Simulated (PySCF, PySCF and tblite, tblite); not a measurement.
# 1,3‐propanediol (C₃H₈O₂): conformers and averaged spectra, part 4 of 4

PySCF and tblite. Atoms count from 0.

## Step 23: Single-point energy, conformer 9: B3LYP/def2-TZVP

What the job is given:

```
{"job": {"xc": "B3LYP", "basis": "def2-TZVP", "kind": "sp"}, "charge": 0, "multiplicity": 1}
O      2.381853    -0.455176    -0.471824
C      0.986007    -0.417898    -0.651794
C      0.237452    -0.013184     0.620200
C     -1.269819     0.014614     0.393812
O     -1.569049     1.043342    -0.526357
H      2.681551     0.424170    -0.215786
H      0.714424     0.271113    -1.461974
H      0.703841    -1.431833    -0.945947
H      0.470600    -0.715506     1.421763
H      0.559321     0.985173     0.925774
H     -1.780424     0.198847     1.350325
H     -1.603124    -0.958070     0.004505
H     -2.517022     1.054894    -0.690715
```

The program printed:

```text
coarse grid: 10392 points
cycle   1  E = -269.5284623842  dE =  5.040e-01  |g| = 9.347e-01  |ddm| = 2.443e+00
cycle   2  E = -269.2807527977  dE =  2.477e-01  |g| = 1.504e+00  |ddm| = 2.927e+00
cycle   3  E = -269.6841133576  dE = -4.034e-01  |g| = 9.663e-02  |ddm| = 2.273e+00
cycle   4  E = -269.6854717791  dE = -1.358e-03  |g| = 5.128e-02  |ddm| = 9.982e-02
cycle   5  E = -269.6860871148  dE = -6.153e-04  |g| = 7.434e-03  |ddm| = 4.162e-02
cycle   6  E = -269.6860984809  dE = -1.137e-05  |g| = 8.727e-04  |ddm| = 8.703e-03
cycle   7  E = -269.6860986545  dE = -1.736e-07  |g| = 2.396e-04  |ddm| = 1.464e-03
final grid: 99016 points
cycle   8  E = -269.6819314959  dE = -7.122e-05  |g| = 5.943e-03  |ddm| = 5.154e-02
cycle   9  E = -269.6819271888  dE =  4.307e-06  |g| = 7.246e-03  |ddm| = 1.050e-02
cycle  10  E = -269.6819397417  dE = -1.255e-05  |g| = 6.947e-04  |ddm| = 5.502e-03
cycle  11  E = -269.6819397992  dE = -5.751e-08  |g| = 4.010e-04  |ddm| = 8.135e-04
cycle  12  E = -269.6819398258  dE = -2.659e-08  |g| = 5.358e-05  |ddm| = 3.914e-04
cycle  13  E = -269.6819398263  dE = -5.047e-10  |g| = 1.013e-05  |ddm| = 5.479e-05
converged SCF energy = -269.6819398263
```

Wall time 7 s (1 thread of Intel Xeon Platinum 8375C at 2.90GHz, shared host); peak memory 0.75 GiB.

Key values: HOMO -7.25 eV, LUMO 0.57 eV; dipole 2.36 D.

## Step 24: Shieldings, conformer 10: PBE0/pcSseg-1

What the job is given:

```
{"job": {"xc": "PBE0", "basis": "pcSseg-1", "kind": "nmr", "pop": false}, "charge": 0, "multiplicity": 1}
O      1.917357    -0.554680    -0.039060
C      1.078419     0.557609     0.191714
C     -0.133272     0.085234     0.990475
C     -1.098245    -0.709144     0.107737
O     -1.701914     0.081793    -0.889467
H      2.613350    -0.302731    -0.653433
H      1.620919     1.330937     0.756457
H      0.736750     0.991111    -0.757766
H      0.213743    -0.552349     1.803280
H     -0.646417     0.951914     1.414690
H     -1.865070    -1.186312     0.734929
H     -0.546974    -1.486325    -0.424119
H     -2.193036     0.793429    -0.463331
```

The program printed:

```text
coarse grid: 10392 points
cycle   1  E = -269.0564160845  dE =  5.134e-01  |g| = 8.212e-01  |ddm| = 2.925e+00
cycle   2  E = -268.9481360361  dE =  1.083e-01  |g| = 1.144e+00  |ddm| = 1.440e+00
cycle   3  E = -269.1784632094  dE = -2.303e-01  |g| = 6.807e-02  |ddm| = 9.155e-01
cycle   4  E = -269.1791923888  dE = -7.292e-04  |g| = 3.183e-02  |ddm| = 6.523e-02
cycle   5  E = -269.1794305282  dE = -2.381e-04  |g| = 5.361e-03  |ddm| = 2.774e-02
cycle   6  E = -269.1794365919  dE = -6.064e-06  |g| = 9.641e-04  |ddm| = 4.218e-03
final grid: 99016 points
cycle   7  E = -269.2303852015  dE = -2.560e-05  |g| = 1.070e-02  |ddm| = 1.917e-02
cycle   8  E = -269.2303654173  dE =  1.978e-05  |g| = 1.492e-02  |ddm| = 1.582e-02
cycle   9  E = -269.2304076010  dE = -4.218e-05  |g| = 8.504e-04  |ddm| = 9.273e-03
cycle  10  E = -269.2304077447  dE = -1.438e-07  |g| = 1.786e-04  |ddm| = 7.664e-04
cycle  11  E = -269.2304077514  dE = -6.613e-09  |g| = 2.584e-05  |ddm| = 1.501e-04
cycle  12  E = -269.2304077515  dE = -1.106e-10  |g| = 1.129e-05  |ddm| = 2.700e-05
converged SCF energy = -269.2304077515

GIAO shielding tensors (ppm)
atom      isotropic    diamagn.    paramagn.     s11        s22        s33       span
  0 O      310.765     387.518     -76.753    253.711    287.849    390.734    137.023
  1 C      125.594     243.749    -118.154    101.065    109.017    166.701     65.636
  2 C      145.493     248.162    -102.669    134.931    145.782    155.766     20.835
  3 C      124.319     242.069    -117.749     95.638    113.080    164.240     68.601
  4 O      299.170     388.577     -89.407    240.651    287.955    368.905    128.254
  5 H       31.311      30.875       0.436     21.568     27.315     45.050     23.481
  6 H       27.726      29.124      -1.398     22.354     27.615     33.209     10.855
  7 H       27.262      30.400      -3.139     23.157     27.419     31.209      8.052
  8 H       29.898      30.103      -0.206     26.219     28.355     35.119      8.900
  9 H       30.546      31.132      -0.586     26.706     29.198     35.734      9.028
 10 H       27.716      28.681      -0.964     22.237     27.747     33.166     10.929
 11 H       27.579      28.864      -1.284     23.358     27.907     31.474      8.116
 12 H       32.310      31.932       0.378     23.871     29.260     43.798     19.927
```

Wall time 7.1 s (1 thread of Intel Xeon Platinum 8375C at 2.90GHz, shared host); peak memory 0.61 GiB.

This run: HOMO -7.66 eV, LUMO 1.27 eV; dipole 1.93 D.

## Step 25: Single-point energy, conformer 10: B3LYP/def2-TZVP

Changed since step 24:

```diff
@@ -1,2 +1,2 @@
-{"job": {"xc": "PBE0", "basis": "pcSseg-1", "kind": "nmr", "pop": false}, "charge": 0, "multiplicity": 1}
+{"job": {"xc": "B3LYP", "basis": "def2-TZVP", "kind": "sp"}, "charge": 0, "multiplicity": 1}
 O      1.917357    -0.554680    -0.039060
```

The program printed:

```text
coarse grid: 10392 points
cycle   1  E = -269.5269949005  dE =  5.057e-01  |g| = 9.372e-01  |ddm| = 2.447e+00
cycle   2  E = -269.2642236849  dE =  2.628e-01  |g| = 1.529e+00  |ddm| = 2.816e+00
cycle   3  E = -269.6841478851  dE = -4.199e-01  |g| = 9.272e-02  |ddm| = 2.145e+00
cycle   4  E = -269.6853719574  dE = -1.224e-03  |g| = 5.004e-02  |ddm| = 8.854e-02
cycle   5  E = -269.6859535348  dE = -5.816e-04  |g| = 8.386e-03  |ddm| = 4.101e-02
cycle   6  E = -269.6859684349  dE = -1.490e-05  |g| = 1.303e-03  |ddm| = 8.878e-03
cycle   7  E = -269.6859686530  dE = -2.181e-07  |g| = 7.766e-04  |ddm| = 1.622e-03
final grid: 99016 points
cycle   8  E = -269.6821250116  dE = -6.653e-05  |g| = 5.681e-03  |ddm| = 4.612e-02
cycle   9  E = -269.6821208367  dE =  4.175e-06  |g| = 7.041e-03  |ddm| = 9.805e-03
cycle  10  E = -269.6821324032  dE = -1.157e-05  |g| = 6.631e-04  |ddm| = 5.310e-03
cycle  11  E = -269.6821324555  dE = -5.230e-08  |g| = 3.686e-04  |ddm| = 7.471e-04
cycle  12  E = -269.6821324783  dE = -2.273e-08  |g| = 6.504e-05  |ddm| = 3.687e-04
cycle  13  E = -269.6821324791  dE = -7.913e-10  |g| = 8.623e-06  |ddm| = 6.895e-05
converged SCF energy = -269.6821324791
```

Wall time 7.1 s (1 thread of Intel Xeon Platinum 8375C at 2.90GHz, shared host); peak memory 0.74 GiB.

In short: HOMO -7.50 eV, LUMO 0.54 eV; dipole 1.87 D.

## Step 26: Averages: properties at PBE0/pcSseg-1

What the job is given:

```
{"job": {"study": "conf", "smiles": "OCCCO", "search": {"seed": 758, "n_embed": 200, "ff_keep": 26, "window": 3.0, "nmax": 10, "temps": [250, 273.15, 298.15, 323.15, 373.15], "t_ref": 298.15, "order": 0.0005}, "level": {"nmr": {"xc": "PBE0", "basis": "pcSseg-1"}, "sp": {"xc": "B3LYP", "basis": "def2-TZVP"}}, "kind": "conf"}, "charge": 0, "multiplicity": 1}
O      1.882414    -0.560966    -0.314283
C      1.244307     0.396883     0.487332
C     -0.180584    -0.009477     0.873032
C     -1.145949     0.102722    -0.305373
O     -0.742068    -0.791566    -1.327321
H      1.238044    -0.852524    -0.975166
H      1.859959     0.501095     1.385262
H      1.217514     1.372076    -0.026513
H     -0.166096    -1.042553     1.223592
H     -0.540341     0.632168     1.677736
H     -1.144715     1.134785    -0.685959
H     -2.163714    -0.140775     0.029918
H     -1.363160    -0.741382    -2.059984
```

The program printed:

```text
conformer  sym    E(xTB)   E(DFT)   G(298.15 K)  weight  dipole/D
    1     C1      0.000    0.000    0.277   0.3331    2.508
    2     C1      1.514    0.078    0.000   0.5317    3.508
    3     C1      1.914    1.896    1.643   0.0332    2.236
    4     C1      2.273    2.900    2.427   0.0089    2.342
    5     C1      2.533    3.112    2.612   0.0065    0.298
    6     C2      2.437    3.018    2.869   0.0042    0.402
    7     C1      3.054    2.487    1.879   0.0223    0.370
    8     C2      2.637    2.715    2.670   0.0059    3.146
    9     C1      3.246    2.538    1.912   0.0211    2.358
   10     C1      3.535    2.264    1.644   0.0331    1.868

mean shielding (ppm) by class
class atoms           250 K   273.15 K   298.15 K   323.15 K   373.15 K
  0 O  0,4          294.559    294.774     295.04    295.326    295.909
  1 C  1,3            116.8    117.005    117.247    117.501    118.012
  2 C  2            148.097    147.998    147.881    147.758    147.504
  3 H  5,12           30.23     30.276     30.332     30.391     30.513
  4 H  6,7,10        27.528     27.533     27.538     27.543     27.555
  5 H  8,9           30.112     30.113     30.115     30.116     30.119
```

It took 2.5 min on 1 thread of Intel Xeon Platinum 8375C at 2.90GHz, shared host. This counts the runs that the step sums up.

The search (ETKDG and KDG, MMFF94s, GFN2-xTB) embedded 200 structures, kept 19 distinct ones after the force field and 17 after xTB; 10 were carried on (window 3.0 kcal/mol at the search's own energies). Energies: B3LYP/def2-TZVP with D3(BJ).

The conformers at 298 K:

```
no.  group  mirror pair  ΔE xTB  ΔE DFT    ΔG  weight (%)  μ (D)  H5–O0–C1–C2 (°)  O0–C1–C2–C3 (°)  C1–C2–C3–O4 (°)  C2–C3–O4–H12 (°)      A, B, C (GHz)
  1     C1          yes    0.00    0.00  0.28        33.3   2.51              -62              -62               66               -53   7.64, 3.99, 2.92
  2     C1          yes    1.51    0.08  0.00        53.2   3.51               43              -73               63               178   7.80, 3.91, 2.88
  3     C1          yes    1.91    1.90  1.64         3.3   2.24              -67               64               55                60   8.62, 3.13, 2.85
  4     C1          yes    2.27    2.90  2.43         0.9   2.34              -60              -62             -180               -60  13.04, 2.41, 2.24
  5     C1          yes    2.53    3.11  2.61         0.6   0.30              -64               68              172                57  13.71, 2.36, 2.19
  6     C2          yes    2.44    3.02  2.87         0.4   0.40              -59             -177             -177               -59  20.63, 1.99, 1.90
  7     C1          yes    3.05    2.49  1.88         2.2   0.37             -180             -175               61                56  12.98, 2.45, 2.26
  8     C2          yes    2.64    2.71  2.67         0.6   3.15               58               69               69                58   9.74, 2.82, 2.70
  9     C1          yes    3.25    2.54  1.91         2.1   2.36              -60             -180              -66               179  13.24, 2.43, 2.25
 10     C1          yes    3.54    2.26  1.64         3.3   1.87              171              -74              -66               -60   9.77, 2.83, 2.72
```

Energies in kcal/mol. ΔG holds xTB vibrations and rotation, symmetry numbers and mirror pairs.

Weights (%) by temperature:

```
no.  250 K  273 K  298 K  323 K  373 K
  2   57.8   55.6   53.2   50.6   45.7
  1   34.9   34.3   33.3   32.2   29.7
  3    2.0    2.6    3.3    4.0    5.2
 10    1.9    2.5    3.3    4.1    5.7
  7    1.2    1.6    2.2    2.9    4.2
  9    1.1    1.5    2.1    2.7    4.0
```

Other ways of weighting, at the same temperature:

```
                                  scheme    2   1   3  10   7   9  mean μ (D)
                         DFT free energy   53  33   3   3   2   2        2.94
            DFT energy, symmetry counted   44  50   2   1   1   1        2.91
                        DFT energy alone   44  50   2   1   1   1        2.91
            xTB energy, symmetry counted    7  85   3   0   0   0        2.51
                         xTB free energy   10  68   7   1   2   1        2.42
                   lowest conformer only  100   0   0   0   0   0        3.51
                           equal weights   10  10  10  10  10  10        1.90
conformers found from three starts alone    0  94   0   0   6   0        2.37
```

Shifts against references run at the same level ($^{17}$O H2O 336.1, $^{1}$H TMS 31.72, $^{13}$C TMS 186.9 ppm of shielding), by class of atoms, at 298 K:

```
           atoms                         environment  no. 2  no. 1  no. 3  average
          C1, C3                 sp3 CH2 bonded to O   70.8   70.5   60.9     69.7
              C2                             sp3 CH2   37.5   40.6   40.6     39.0
H6, H7, H10, H11  hydrogen on an sp3 CH2 bonded to O   4.21   4.18   4.04     4.18
          H8, H9              hydrogen on an sp3 CH2   1.69   1.47   1.45     1.60
         H5, H12       hydrogen on an alcohol oxygen   1.68   1.47   0.24     1.38
          O0, O4                      alcohol oxygen   38.7   48.0   29.0     41.0
```

Effective distances for nuclear Overhauser effects, ⟨r⁻⁶⟩^(−1/6) over all pairs of two classes (Å): H6···H8 2.57; H5···H6 2.69; H5···H8 2.99.

## Step 27: What came out

This closing draws on all 4 parts.

| quantity | value |
| --- | --- |
| conformers | 10; the first in weight is no. 2 (C1), 53 % at 298 K |
| root-mean-square dipole | 3.02 D |
| averaged $^{13}$C shifts (PBE0/pcSseg-1) | 69.7, 39.0 ppm |
| averaged $^{1}$H shifts (PBE0/pcSseg-1) | 4.18, 1.60, 1.38 ppm |

Conformer 2 leads with 53 % at 298 K, and its share goes from 58 % at 250 K to 46 % at 373 K. It is not the lowest in DFT energy (no. 1 is): thermal terms favour it. Among conformers over 5 %, C2 differs by 3.1 ppm, while the average moves by 0.6 ppm from 250 to 373 K. Protons on O, N, S or Se exchange and bind to solvent, so their values hold for the lone molecule only.
